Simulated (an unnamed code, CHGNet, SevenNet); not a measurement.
SrMoO4 (I4₁/a, No. 88): properties by level of theory

```json
[
 {"level (code)": "CHGNet-r²SCAN (CHGNet)", "lattice constant a (Å)": "5.418", "c axis length (Å)": "11.930"},
 {"level (code)": "SevenNet-0 (SevenNet)", "lattice constant a (Å)": "5.482", "c axis length (Å)": "12.225"},
 {"level (code)": "r²SCAN (unnamed code)", "lattice constant a (Å)": "5.410", "c axis length (Å)": "11.991"},
 {"level (code)": "r²SCAN-D4 (unnamed code)", "lattice constant a (Å)": "5.395", "c axis length (Å)": "11.936"}
]
```

The unnamed code's density-functional and Hartree–Fock values are scalar-relativistic unless marked +SOC, with PAW data made under PBE.

The unnamed code is a program for electronic structure.
